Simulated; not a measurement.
Input:

Input:
```yaml
crystal:
  periodic: [false, false, false]
  atoms:
    - {symbol: N, position_ang: [-0.00000000, -0.00000000, -0.61062679]}
    - {symbol: O, position_ang: [0.00000000, 0.00000000, 0.53429844]}
basis:
  gaussian:
    orbitals: def2-TZVP
magnetization: {spin_polarized: true, initial_magnetization: 1}
correlation: {method: mp2, electrons: outside_noble_gas}
relax: {f_tol: 0.003, max_steps: 100}
```

**Question.** Which total energy does the run end on?

**Answer.** -129.69759 Eh (MP2/def2-TZVP). The basis has 62 functions.
